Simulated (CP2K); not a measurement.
# C3H9N (SMILES CCCN) at GFN2-xTB

Aim: the energy difference between two shapes of C3H9N at GFN2-xTB, from 2 runs. 

Program for the calculation: CP2K 2026.2.

4 further runs of the same task are left out: 3 that didn't finish, 1 set aside as unsound or not needed.

## 1. The molecule

C3H9N: 13 atoms, total charge 0, spin state singlet. SMILES: `CCCN`. Geometry: relaxed at PBE0-D4/def2-TZVP. This is one conformer, not always the lowest.

Bond lengths: C1–C2 1.519 Å, C2–C3 1.526 Å, C3–N4 1.453 Å, C1–H5 1.092 Å, C1–H6 1.094 Å, C1–H7 1.093 Å, C2–H8 1.097 Å, C2–H9 1.096 Å, C3–H10 1.096 Å, C3–H11 1.095 Å, N4–H12 1.013 Å, N4–H13 1.012 Å. Some angles: C1–C2–C3 113.6°, C2–C3–N4 116.6°, C1–C2–H8 109.8°, C1–C2–H9 109.6°, C3–C2–H8 108.9°, C3–C2–H9 108.5°, C2–C1–H5 111.5°, C2–C1–H6 111.0°, C2–C1–H7 111.6°, C2–C3–H10 109.2°.

## 2. Energy and forces at GFN2-xTB

Input file job.inp:

```
&GLOBAL
  PROJECT_NAME job
  RUN_TYPE ENERGY_FORCE
  PRINT_LEVEL MEDIUM
&END GLOBAL
&FORCE_EVAL
  METHOD QUICKSTEP
  &DFT
    &QS
      METHOD XTB
      EPS_DEFAULT 1.0E-10
      &XTB
        GFN_TYPE TBLITE
        &TBLITE
          METHOD GFN2
        &END TBLITE
        CHECK_ATOMIC_CHARGES F
      &END XTB
    &END QS
    &POISSON
      PERIODIC NONE
      POISSON_SOLVER ANALYTIC
    &END POISSON
    &SCF
      SCF_GUESS ATOMIC
      EPS_SCF 1.0E-06
      MAX_SCF 150
      ADDED_MOS 4
      &DIAGONALIZATION
        ALGORITHM STANDARD
      &END DIAGONALIZATION
      &MIXING
        METHOD DIRECT_P_MIXING
        ALPHA 0.4
      &END MIXING
      &SMEAR ON
        METHOD FERMI_DIRAC
        ELECTRONIC_TEMPERATURE [K] 300
      &END SMEAR
    &END SCF
    &PRINT
      &MOMENTS
        PERIODIC F
        REFERENCE COM
        MAX_MOMENT 1
      &END MOMENTS
      &MO ON
        ENERGIES T
        OCCUPATION_NUMBERS T
        NDIGITS 6
        &EACH
          QS_SCF 0
        &END EACH
        ADD_LAST NUMERIC
      &END MO
      &HIRSHFELD OFF
      &END HIRSHFELD
    &END PRINT
  &END DFT
  &SUBSYS
    &CELL
      ABC 14.2 13.2 13.3
      PERIODIC NONE
    &END CELL
    &COORD
      UNIT bohr
      C     -2.6038536     0.4191413     0.9631934
      C     -0.5637053    -1.4904270     0.3080254
      C      2.0769980    -0.3444971     0.1277455
      N      2.4642029     1.5542997    -1.8169717
      H     -4.4578639    -0.4752661     1.1113479
      H     -2.2056883     1.3403827     2.7712834
      H     -2.7531420     1.8957732    -0.4743213
      H     -1.0198852    -2.4143141    -1.4908049
      H     -0.5340366    -2.9908695     1.7359024
      H      2.5732401     0.5107930     1.9475517
      H      3.4521517    -1.8577898    -0.1851932
      H      2.0148260     0.8530224    -3.5409688
      H      1.3400048     3.0732616    -1.5227413
    &END COORD
    &TOPOLOGY
      &CENTER_COORDINATES
      &END CENTER_COORDINATES
    &END TOPOLOGY
  &END SUBSYS
  &PRINT
    &FORCES ON
    &END FORCES
  &END PRINT
&END FORCE_EVAL
```

Launch:

```
$ OMP_NUM_THREADS=1 cp2k.psmp job.inp > job.out
```

The log of the run:

```text
CP2K| version string:                                       CP2K version 2026.2
[...]
 GLOBAL| Method name                                                        CP2K
[...]
 GLOBAL| Run type                                                   ENERGY_FORCE
[...]
                             - Atoms:                                         13
[...]
                             - Spherical basis functions:                     25
[...]
 Number of electrons:                                                         26
[...]
  *** SCF run converged in    11 steps ***
[...]
  Fermi energy:                                                 0.02407721080912
[...]
 TB_DIPOLE| Moment [Debye]         -0.53258276      -0.12005262       0.00276098
 TB_DIPOLE| Derivative [a.u.]       0.00000000       0.00000000       0.00000000
[...]
 ENERGY| Total FORCE_EVAL ( QS ) energy [hartree]            -13.918112302940747
 FORCES| Atomic forces [hartree/bohr]
 FORCES|   Atom     x               y               z               |f|
 FORCES|      1 -4.60625808E-03  6.37672683E-03  2.46724152E-03   8.24424280E-03
 FORCES|      2 -4.11482358E-03 -8.55054120E-03 -2.11241411E-03   9.72141046E-03
 FORCES|      3  6.04686810E-03  3.18297253E-03  3.95320064E-03   7.89453756E-03
 FORCES|      4  8.37720711E-04 -1.72483558E-03  7.98650220E-04   2.07717980E-03
 FORCES|      5  3.13421061E-03 -5.74598542E-04 -4.96447887E-04   3.22488761E-03
 FORCES|      6  6.04750158E-04 -2.04932172E-03 -2.76710809E-03   3.49604483E-03
 FORCES|      7  1.06093198E-03 -2.22632559E-03  1.07809671E-03   2.69154135E-03
 FORCES|      8 -5.11045445E-04  2.07285036E-03  9.77696659E-05   2.13715581E-03
 FORCES|      9  2.59134631E-04  2.54508360E-03 -1.45544895E-04   2.56237870E-03
 FORCES|     10 -1.18851438E-03  2.07751676E-03 -9.42921563E-04   2.57249750E-03
 FORCES|     11 -5.16932943E-04 -2.07543692E-04 -2.78020203E-03   2.83545717E-03
 FORCES|     12  6.15072243E-05 -2.03216129E-03 -1.16108108E-03   2.34127570E-03
 FORCES|     13 -1.06754898E-03  1.11017753E-03  2.01076089E-03   2.53284708E-03
[...]
```

Run time: 1.3 s. Hardware: 1 thread of Intel Xeon Platinum 8259CL at 2.50GHz (Skylake/Cascade Lake), shared host; peak memory 0.19 GiB.

## 3. The distorted shape, same level

Input file qs.inp:

```
&GLOBAL
  PROJECT_NAME qs
  RUN_TYPE ENERGY_FORCE
  PRINT_LEVEL MEDIUM
&END GLOBAL

&FORCE_EVAL
  METHOD QUICKSTEP
  &DFT
    CHARGE 0
    MULTIPLICITY 1
    &QS
      METHOD XTB
      EPS_DEFAULT 1.0E-10
      &XTB
        GFN_TYPE TBLITE
        &TBLITE
          METHOD GFN2
        &END TBLITE
        CHECK_ATOMIC_CHARGES F
      &END XTB
    &END QS
    &POISSON
      PERIODIC NONE
      POISSON_SOLVER ANALYTIC
    &END POISSON
    &SCF
      SCF_GUESS ATOMIC
      EPS_SCF 1.0E-06
      MAX_SCF 150
      ADDED_MOS 4
      &DIAGONALIZATION
        ALGORITHM STANDARD
      &END DIAGONALIZATION
      &MIXING
        METHOD DIRECT_P_MIXING
        ALPHA 0.4
      &END MIXING
      &SMEAR ON
        METHOD FERMI_DIRAC
        ELECTRONIC_TEMPERATURE [K] 300
      &END SMEAR
    &END SCF
    ! extra output
    &PRINT
      &MOMENTS
        PERIODIC F
        REFERENCE COM
        MAX_MOMENT 1
      &END MOMENTS
      &MO ON
        ENERGIES T
        OCCUPATION_NUMBERS T
        NDIGITS 6
        &EACH
          QS_SCF 0
        &END EACH
        ADD_LAST NUMERIC
      &END MO
      &HIRSHFELD OFF
      &END HIRSHFELD
    &END PRINT
  &END DFT
  &SUBSYS
    ! box in angstrom
    &CELL
      ABC [angstrom] 14.2 13.1 13.3
      PERIODIC NONE
    &END CELL
    &COORD
      UNIT bohr
      C     -2.5702486     0.3822236     0.8129394
      C     -0.5704271    -1.5976047     0.2945573
      C      2.1101797    -0.4758293     0.0011565
      N      2.4129837     1.6092738    -2.1014794
      H     -4.5462294    -0.4213862     1.2714399
      H     -2.3302553     1.4344042     2.7241328
      H     -2.8490872     1.8279226    -0.4420051
      H     -1.0086413    -2.2328569    -1.3414410
      H     -0.4994452    -2.8348405     1.7549565
      H      2.5742511     0.5381657     1.7896557
      H      3.3279400    -1.8642583    -0.3143748
      H      1.9641983     0.8887987    -3.5752825
      H      1.2738606     3.0181931    -1.6543040
    &END COORD
    &TOPOLOGY
      &CENTER_COORDINATES
      &END CENTER_COORDINATES
    &END TOPOLOGY
  &END SUBSYS
  ! extra output
  &PRINT
    &FORCES ON
    &END FORCES
  &END PRINT
&END FORCE_EVAL
```

Launch:

```
$ OMP_NUM_THREADS=1 cp2k.psmp qs.inp > qs.out
```

The log of the run:

```text
CP2K| version string:                                       CP2K version 2026.2
[...]
 GLOBAL| Method name                                                        CP2K
[...]
 GLOBAL| Run type                                                   ENERGY_FORCE
[...]
                             - Atoms:                                         13
[...]
                             - Spherical basis functions:                     25
[...]
 Number of electrons:                                                         26
[...]
  *** SCF run converged in    11 steps ***
[...]
  Fermi energy:                                                -0.06224402611696
[...]
 TB_DIPOLE| Moment [Debye]         -0.51919455      -0.59340417      -0.06686341
 TB_DIPOLE| Derivative [a.u.]       0.00000000       0.00000000       0.00000000
[...]
 ENERGY| Total FORCE_EVAL ( QS ) energy [hartree]            -13.857062317952701
 FORCES| Atomic forces [hartree/bohr]
 FORCES|   Atom     x               y               z               |f|
 FORCES|      1 -3.68732845E-02 -7.45047453E-03  9.17255255E-02   9.91399048E-02
 FORCES|      2  2.76756032E-02  9.73183129E-02  5.04394216E-02   1.13052768E-01
 FORCES|      3 -4.72053008E-02  1.04818578E-01  5.84200563E-03   1.15106054E-01
 FORCES|      4  4.17459594E-02 -2.00636780E-03  1.50085497E-01   1.55796043E-01
 FORCES|      5  2.80245143E-02 -3.23400501E-04 -1.76039881E-02   3.30965011E-02
 FORCES|      6  1.10687160E-02 -1.50721555E-02 -2.48172919E-02   3.10738527E-02
 FORCES|      7 -3.26595433E-04  2.69228477E-02 -3.94487281E-02   4.77613708E-02
 FORCES|      8 -3.10342752E-02 -6.09450968E-02 -1.10536517E-01   1.29983663E-01
 FORCES|      9 -2.04024907E-04 -4.21665203E-02  3.97207795E-02   5.79292447E-02
 FORCES|     10  1.48290950E-03 -6.54591941E-03 -1.06803685E-02   1.26142123E-02
 FORCES|     11  5.44179001E-02 -5.51263970E-02 -1.73377289E-02   7.93777320E-02
 FORCES|     12 -3.58707905E-02 -5.60086206E-02 -1.22258128E-01   1.39178766E-01
 FORCES|     13 -1.29013311E-02  1.65852142E-02  4.86952102E-03   2.15690962E-02
[...]
```

It took 1.3 s on 1 thread of Intel Xeon Platinum 8259CL at 2.50GHz (Skylake/Cascade Lake), shared host; peak memory 0.19 GiB.

## 4. Outcome

At GFN2-xTB:

| quantity | value |
| --- | --- |
| first shape: total energy | -13.91811 Eh |
| first shape: dipole moment (from atomic charges alone) | 0.55 D |
| first shape: HOMO energy | -9.90 eV |
| first shape: LUMO energy | 1.55 eV |
| first shape: HOMO–LUMO gap | 11.45 eV |
| first shape: largest force on an atom | 0.500 eV/Å |
| distorted shape: total energy | -13.85706 Eh |
| distorted shape: dipole moment (from atomic charges alone) | 0.79 D |
| distorted shape: HOMO energy | -9.93 eV |
| distorted shape: LUMO energy | -0.80 eV |
| distorted shape: HOMO–LUMO gap | 9.13 eV |
| distorted shape: largest force on an atom | 8.011 eV/Å |
| energy change with the atoms displaced | 1.661 eV |

In words: With the atoms displaced the energy rises by 1.66 eV (38 kcal/mol). The first shape isn't relaxed at this level, so the change isn't measured from a minimum. The largest force (first shape) is 0.50 eV/Å: the shape isn't a stationary point for this species at this level. The dipole (first shape) comes from point charges on the atoms alone, without atomic dipoles, so it is partial. The dipole (distorted shape) comes from point charges on the atoms alone, without atomic dipoles, so it is partial.
